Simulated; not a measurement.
# C₅H₉+: energies up the ladder, part 2 of 2

Wanted for C₅H₉+: energies up the ladder. Charge +1.

Gaussian bases. The steps go on from the part before.

### 9 Single point, B2PLYP/def2-TZVPP

Input file input.yaml:

```yaml
crystal:
  periodic: [false, false, false]
  atoms:
    - { symbol: C, position_ang: [0.06889669, -0.84680354, 0.97152889] }
    - { symbol: C, position_ang: [-0.33616727, -0.34909747, -0.31049337] }
    - { symbol: C, position_ang: [-1.62043456, 0.3293946, -0.54485079] }
    - { symbol: C, position_ang: [0.86878122, -0.01693405, -1.0132162] }
    - { symbol: C, position_ang: [0.95126802, 0.43489809, 0.53535455] }
    - { symbol: H, position_ang: [0.74526343, -1.69268145, 1.02061306] }
    - { symbol: H, position_ang: [-0.63102076, -0.76704322, 1.79395048] }
    - { symbol: H, position_ang: [-2.15830973, 0.55132009, 0.37560482] }
    - { symbol: H, position_ang: [-2.22051514, -0.40386256, -1.1023468] }
    - { symbol: H, position_ang: [-1.5257586, 1.21169954, -1.17620881] }
    - { symbol: H, position_ang: [1.62313767, -0.78176581, -1.15945924] }
    - { symbol: H, position_ang: [0.8141911, 0.73247076, -1.79298552] }
    - { symbol: H, position_ang: [0.57872375, 1.41693309, 0.79577974] }
    - { symbol: H, position_ang: [1.96709419, 0.24152193, 0.86482917] }
total_charge: 1
basis:
  gaussian: { orbitals: def2-TZVPP }
hamiltonian:
  xc: { name: B2PLYP }
```

Launch:

```bash
$ dft run input.yaml --threads 4 --pin off --max-ram 10240MiB --backend cpu --events-out ev --progress --plain --runs-dir out
```

Log, cut to the lines that bear on the results:

```text
Warning: RAYON_NUM_THREADS=4 ignored (pool sized by the plan → 4); use --threads N
[...]
Functional definition: B2PLYP
[...]
1632 factors; integrals over basis functions are off by at most 1.0e-3 eV
[...]
mean field -5312.59980363 eV, -195.2344417740 hartree, gradient 2.8e-6 eV, S^2 0.000000; 0 other end points of the search recorded, 0 dependent functions left out
5 core orbitals not correlated: weight in the atoms' cores, before any rotation towards them, 1.000 or more for the frozen orbitals, at most 0.000 for the correlated occupied ones
reference -5312.59996252 eV, -195.2344476131 hartree; 14, 14 occupied and 262, 262 virtual orbitals, 1632 factors
second order -27.13457365 eV of doubles, -0.00000000 eV of singles
Total energy: -5319.92629741 eV, -195.5036854542 hartree
```

Run time: 13 s. Hardware: 4 threads of Intel Xeon at 2.50GHz (Skylake/Cascade Lake), shared host; peak memory 0.85 GiB.

### 10 Single point, LDA/def2-TZVPP

input.yaml, as its differences from that of step 9:

```diff
@@ -21,2 +21,2 @@
 hamiltonian:
-  xc: { name: B2PLYP }
+  xc: lda
```

Launch:

```bash
$ dft run input.yaml --threads 4 --pin off --max-ram 10240MiB --backend cpu --events-out ev --progress --plain --runs-dir out
```

Log:

```text
Warning: RAYON_NUM_THREADS=4 ignored (pool sized by the plan → 4); use --threads N
[... 1 set-up line as earlier in the session ...]
Functional definition: SPW92
  exchange = slater_x
  correlation = pw_c
1431 factors; their error is unknown
mean field evaluation 1: about -5250.3629 eV, gradient 1.0e2 eV
mean field evaluation 2: about -5216.2753 eV, gradient 1.5e2 eV
mean field evaluation 4: about -5274.2202 eV, gradient 1.4e1 eV
mean field evaluation 8: about -5274.6413 eV, gradient 2.9e-1 eV
mean field evaluation 16: about -5274.5978 eV, gradient 5.1e-4 eV
mean field -5274.59775247 eV, -193.8378921524 hartree, gradient 3.4e-5 eV, S^2 0.000000; 0 other end points of the search recorded, 0 dependent functions left out
reference -5274.59778917 eV, -193.8378935012 hartree; 19, 19 occupied and 262, 262 virtual orbitals, 1431 factors
Total energy: -5274.59778917 eV, -193.8378935012 hartree
```

Run time: 2.8 s. Hardware: 4 threads of Intel Xeon at 2.50GHz (Skylake/Cascade Lake), shared host; peak memory 0.35 GiB.

### 11 Single point, PBE0-D4/def2-SVP

input.yaml, as its differences from that of step 10:

```diff
@@ -19,4 +19,5 @@
 basis:
-  gaussian: { orbitals: def2-TZVPP }
+  gaussian: { orbitals: def2-SVP }
 hamiltonian:
-  xc: lda
+  xc: pbe0
+  dispersion: d4
```

Launch:

```bash
$ dft run input.yaml --threads 4 --pin off --max-ram 10240MiB --backend cpu --events-out ev --progress --plain --runs-dir out
```

Log:

```text
Warning: RAYON_NUM_THREADS=4 ignored (pool sized by the plan → 4); use --threads N
[... 2 set-up lines as earlier in the session ...]
  parameter a = 0.25
[... 2 set-up lines as earlier in the session ...]
  exchange = (1 - a)*pbe_x(kappa = kappa, mu = beta*pi^2/3) + a*exact_x
[... 1 set-up line as earlier in the session ...]
1312 factors; their error is unknown
mean field evaluation 1: about -5302.3560 eV, gradient 6.4e1 eV
mean field evaluation 2: about -5301.2539 eV, gradient 6.8e1 eV
mean field evaluation 4: about -5312.8407 eV, gradient 2.4e0 eV
mean field evaluation 8: about -5312.8531 eV, gradient 8.1e-2 eV
mean field evaluation 16: about -5312.8265 eV, gradient 1.8e-5 eV
mean field -5312.82652606 eV, -195.2427736694 hartree, gradient 1.8e-5 eV, S^2 0.000000; 0 other end points of the search recorded, 0 dependent functions left out
reference -5312.82655129 eV, -195.2427745966 hartree; 19, 19 occupied and 96, 96 virtual orbitals, 1312 factors
Total energy: -5313.01404907 eV, -195.2496650129 hartree
```

Wall time 2.3 s (4 threads of Intel Xeon at 2.50GHz (Skylake/Cascade Lake), shared host); peak memory 0.2 GiB.

### 12 Single point, PBE-D4/def2-SVP

input.yaml, as its differences from that of step 11:

```diff
@@ -21,3 +21,3 @@
 hamiltonian:
-  xc: pbe0
+  xc: pbe
   dispersion: d4
```

Launch:

```bash
$ dft run input.yaml --threads 4 --pin off --max-ram 10240MiB --backend cpu --events-out ev --progress --plain --runs-dir out
```

Log, cut to the lines that bear on the results:

```text
Warning: RAYON_NUM_THREADS=4 ignored (pool sized by the plan → 4); use --threads N
[... 6 set-up lines as earlier in the session ...]
1312 factors; their error is unknown
mean field evaluation 1: about -5295.0027 eV, gradient 8.0e1 eV
mean field evaluation 2: about -5278.3804 eV, gradient 1.1e2 eV
mean field evaluation 4: about -5311.7811 eV, gradient 6.8e0 eV
mean field evaluation 8: about -5311.8859 eV, gradient 1.1e-1 eV
mean field evaluation 16: about -5311.8170 eV, gradient 2.4e-4 eV
mean field -5311.81698379 eV, -195.2056736754 hartree, gradient 5.3e-5 eV, S^2 0.000000; 0 other end points of the search recorded, 0 dependent functions left out
reference -5311.81702034 eV, -195.2056750187 hartree; 19, 19 occupied and 96, 96 virtual orbitals, 1312 factors
Total energy: -5312.04267585 eV, -195.2139677056 hartree
```

Wall time 2 s (4 threads of Intel Xeon at 2.50GHz (Skylake/Cascade Lake), shared host); peak memory 0.15 GiB.

### 13 Single point, CCSD(T)/def2-TZVPP

input.yaml, as its differences from that of step 12:

```diff
@@ -19,5 +19,4 @@
 basis:
-  gaussian: { orbitals: def2-SVP }
-hamiltonian:
-  xc: pbe
-  dispersion: d4
+  gaussian: { orbitals: def2-TZVPP }
+correlation:
+  method: ccsd_t
```

Launch:

```bash
$ dft run input.yaml --threads 4 --pin off --max-ram 10240MiB --backend cpu --events-out ev --progress --plain --runs-dir out
```

Log, cut to the lines that bear on the results:

```text
Warning: RAYON_NUM_THREADS=4 ignored (pool sized by the plan → 4); use --threads N
[...]
Functional definition: HF
[...]
1632 factors; integrals over basis functions are off by at most 1.0e-3 eV
[...]
mean field -5288.48622250 eV, -194.3482840122 hartree, gradient 1.8e-6 eV, S^2 0.000000; 0 other end points of the search recorded, 0 dependent functions left out
5 core orbitals not correlated: weight in the atoms' cores, before any rotation towards them, 1.000 or more for the frozen orbitals, at most 0.000 for the correlated occupied ones
reference -5288.48622250 eV, -194.3482840122 hartree; 14, 14 occupied and 262, 262 virtual orbitals, 1632 factors
second order -22.40580828 eV of doubles, -0.00000000 eV of singles
cycle   1  -22.97611224 eV  change   -5.7e-1 eV  update   9.5e-2
[...]
cycle   9  -23.61861057 eV  change   -1.1e-5 eV  update   2.4e-5
perturbative correction -1.02864340 eV, -0.0378019478 hartree
Total energy: -5313.13347647 eV, -195.2540538891 hartree
```

Wall time 3.9 min (4 threads of Intel Xeon at 2.50GHz (Skylake/Cascade Lake), shared host); peak memory 8.5 GiB.

### 14 Single point, MP2/def2-QZVPP

input.yaml, as its differences from that of step 13:

```diff
@@ -19,4 +19,4 @@
 basis:
-  gaussian: { orbitals: def2-TZVPP }
+  gaussian: { orbitals: def2-QZVPP.json }
 correlation:
-  method: ccsd_t
+  method: mp2
```

Launch:

```bash
$ dft run input.yaml --threads 4 --pin off --max-ram 10240MiB --backend cpu --events-out ev --progress --plain --runs-dir out
```

Log:

```text
Warning: RAYON_NUM_THREADS=4 ignored (pool sized by the plan → 4); use --threads N
[... 2 set-up lines as earlier in the session ...]
  exchange = exact_x
  correlation = 0
3275 factors; integrals over basis functions are off by at most 9.6e-4 eV
mean field evaluation 1: about -5282.2981 eV, gradient 4.9e1 eV
mean field evaluation 2: about -5282.4465 eV, gradient 4.9e1 eV
mean field evaluation 4: about -5288.6545 eV, gradient 4.5e0 eV
mean field evaluation 8: about -5288.7301 eV, gradient 2.5e-1 eV
mean field -5288.73051012 eV, -194.3572614166 hartree, gradient 7.3e-6 eV, S^2 0.000000; 0 other end points of the search recorded, 0 dependent functions left out
5 core orbitals not correlated: weight in the atoms' cores, before any rotation towards them, 1.000 or more for the frozen orbitals, at most 0.000 for the correlated occupied ones
reference -5288.73051012 eV, -194.3572614166 hartree; 14, 14 occupied and 536, 536 virtual orbitals, 3275 factors
second order -23.78379672 eV of doubles, -0.00000000 eV of singles
Total energy: -5312.51430684 eV, -195.2312998250 hartree
```

Run time: 58 s. Hardware: 4 threads of Intel Xeon at 2.50GHz (Skylake/Cascade Lake), shared host; peak memory 4.8 GiB.

### 15 Extrapolation to the basis-set limit

CCSD(T)/CBS estimate, frozen core: MP2 correlation extrapolated, CCSD(T) less MP2 from the smaller set, from def2-TZVPP and def2-QZVPP: mean field -5288.7642 eV, total -5315.8101 eV. The exponents are 7.88 (mean field) and 2.97 (correlation).

### 16 Geometries side by side

```
             level  C1–C2 (Å)  C1–C5 (Å)  C2–C3 (Å)  rotational constants (MHz)  highest frequency (cm⁻¹)  CPU time
PBE0-D4/def2-TZVPP     1.4337     1.6160     1.4713      8076.3, 5335.9, 4130.3                      3257     6 min
```

Constants are for the commonest isotopes at the equilibrium geometry; times are CPU times of the relaxations.

### 17 Total energies

```
               level  energy (eV)  CPU time
   PBE-D4/def2-TZVPP   -5317.8934      14 s
r2SCAN-D4/def2-TZVPP   -5321.8509      23 s
 B3LYP-D4/def2-TZVPP   -5325.6138      19 s
  wB97M-V/def2-TZVPP   -5322.2087      49 s
   B2PLYP/def2-TZVPP   -5319.9263      45 s
      LDA/def2-TZVPP   -5274.5978     8.7 s
    PBE0-D4/def2-SVP   -5313.0140     7.1 s
     PBE-D4/def2-SVP   -5312.0427     6.2 s
  CCSD(T)/def2-TZVPP   -5313.1335    15 min
      MP2/def2-QZVPP   -5312.5143   3.5 min
         CCSD(T)/CBS   -5315.8101         -
```

### 18 What came out

The summary covers parts 1 to 2.

```
                         quantity             value
      C1–C2 at PBE0-D4/def2-TZVPP           1.434 Å
      C1–C5 at PBE0-D4/def2-TZVPP           1.616 Å
      C2–C3 at PBE0-D4/def2-TZVPP           1.471 Å
frequencies at PBE0-D4/def2-TZVPP  164 to 3257 cm⁻¹
            energy at CCSD(T)/CBS      -5315.810 eV
```

In words: No mode is imaginary, so the geometry is a minimum. These totals serve in differences with atoms or fragments at the same level; alone they don't rank the methods.
